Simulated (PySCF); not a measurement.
An unknown is described by computed data only.

Formula: C7H7F.

- Rotational structure: rotational constants A, B, C: 3.663, 1.764, 1.200 GHz [PBE0-D3(BJ)/def2-SVP]
- 1H NMR: chemical shifts (computed TMS as zero) by class: 7.34 (1 H), 7.03 (1 H), 6.97 (1 H), 6.95 (1 H), 2.39 (3 H) ppm [GIAO PBE0/pcSseg-1]
- Triplet: lowest triplet excitation (Tamm–Dancoff): 4.05 eV [TDA CAM-B3LYP/def2-SVPD]
- UV, first state: lowest singlet excitation: 5.35 eV (232 nm, f = 0.012) [TDDFT CAM-B3LYP/def2-SVPD]
- Dipole: 1.83 D [CAM-B3LYP/def2-SVPD]
- UV, strongest line: among the 10 lowest singlet transitions: S5 at 7.02 eV (177 nm, f = 0.709) [TDDFT CAM-B3LYP/def2-SVPD]
- Couplings: largest of the computed one-bond spin–spin couplings (means over like bonds): 19F–13C -314.3, 13C–1H +170.6, 13C–1H +167.3, 13C–1H +166.6, 13C–1H +166.3, 13C–1H +133.5 (×3), 13C–13C +76.2, 13C–13C +75.4 Hz [B3LYP/pcJ-1, spin–dipole term left out for some pairs]
- Valence photoelectron: vertical ionisation energy: 9.03 eV [ΔSCF CAM-B3LYP/def2-SVPD]
- 13C NMR: chemical shifts (computed TMS as zero) by class: 170.6 (1 C), 145.8 (1 C), 135.3 (1 C), 129.2 (1 C), 121.1 (1 C), 117.6 (1 C), 23.3 (1 C) ppm [GIAO PBE0/pcSseg-1]
- Polarisability: 80.6 au [CAM-B3LYP/def2-SVPD]

Gas-phase values; electronic properties from PySCF, density fitting. Levels stand in brackets. Isolated species at its PBE0-D3(BJ)/def2-SVP geometry, gas phase. NMR values are class means; diastereotopic atoms form classes of their own.

Question: What is the compound? Reason from the data.

Answer: Numbering: `[CH3:1][c:2]1[cH:3][cH:4][cH:5][c:6]([F:7])[cH:8]1`. Its formula, C7H7F, gives 4 degrees of unsaturation: 1 ring and 3 π bonds in the structure found (Kekulé form). 7 carbons fall into 7 classes; from least to most shielded: aromatic C–F carbon [C6] (170.6 ppm), substituted aromatic carbon [C2] (145.8 ppm), aromatic CH carbon [C4] (135.3 ppm), aromatic CH carbon [C3] (129.2 ppm), aromatic CH carbon [C8] (121.1 ppm), aromatic CH carbon [C5] (117.6 ppm), benzylic-type carbon [C1] (23.3 ppm). Hydrogen classes from least to most shielded: 1 H on an aromatic CH carbon, C4 (7.34 ppm), 1 H on an aromatic CH carbon, C3 (7.03 ppm), 1 H on an aromatic CH carbon, C8 (6.97 ppm), 1 H on an aromatic CH carbon, C5 (6.95 ppm), 3 H on a benzylic-type carbon, C1 (2.39 ppm). The couplings run between: -314.3 Hz, aryl fluorine [F7] and aromatic C–F carbon [C6]; +170.6 Hz, aromatic CH carbon [C5] and its hydrogen; +167.3 Hz, aromatic CH carbon [C4] and its hydrogen; +166.6 Hz, aromatic CH carbon [C8] and its hydrogen; +166.3 Hz, aromatic CH carbon [C3] and its hydrogen; +133.5 Hz, benzylic-type carbon [C1] and its hydrogen (with 2 like pairs); +76.2 Hz, aromatic C–F carbon [C6] and aromatic CH carbon [C8]; +75.4 Hz, aromatic CH carbon [C5] and aromatic C–F carbon [C6]. The first electron is taken from the HOMO, whose largest Löwdin shares are 0.23 on an aromatic CH carbon, 0.17 on an aromatic CH carbon, 0.17 on the aromatic C–F carbon and 0.15 on the substituted aromatic carbon. By its constants the optimised geometry is an asymmetric top. Structure: `Cc1cccc(F)c1`. Computed isomers that give other values at the same levels: `C#C[C@@H]1C[C@]12C[C@@H]2F` (13C chemical shifts (computed TMS as zero) by class: 88.3 (1 C), 74.2 (1 C), 72.4 (1 C), 21.5 (1 C), 19.6 (1 C), 14.2 (1 C), 8.6 (1 C) ppm); `FCc1ccccc1` (rotational constant A: 4.951 GHz; this holds for the one conformer computed); `Cc1ccccc1F` (rotational constant A: 3.264 GHz; this holds for the one conformer computed). The assignments are read from this structure; whether some other isomer fits the data as well wasn't checked.

Wall time of the runs with 15 atoms in the input: PBE0/pcSseg-1 NMR shielding (2 runs), 19 to 22 s each; PBE0-D3(BJ)/def2-SVP geometry optimisation (3 runs), 42 to 51 s each; B3LYP/pcJ-1 indirect spin-spin coupling, 64 s; TDDFT CAM-B3LYP/def2-SVPD, 2.2 min. They ran on one thread (processor not recorded). The times give a sense of scale, and aren't a controlled comparison.
